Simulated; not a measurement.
Input: A basis named .json is the Basis Set Exchange file of that set.

Input:
```yaml
crystal:
  periodic: [false, false, false]
  atoms:
    - {symbol: Si, position_ang: [-0.00000000, -0.00000000, -0.55379891]}
    - {symbol: O, position_ang: [0.00000000, 0.00000000, 0.96914808]}
basis:
  gaussian:
    orbitals: cc-pV_T+d_Z.json
hamiltonian:
  xc: pbe
total_charge: 1
magnetization: {spin_polarized: true, initial_magnetization: 1}
correlation: {method: rpa, electrons: outside_noble_gas}
```

Which total energy does the run end on?

-363.91965 Eh (RPA@PBE/cc-pV(T+d)Z). The basis has 69 functions.
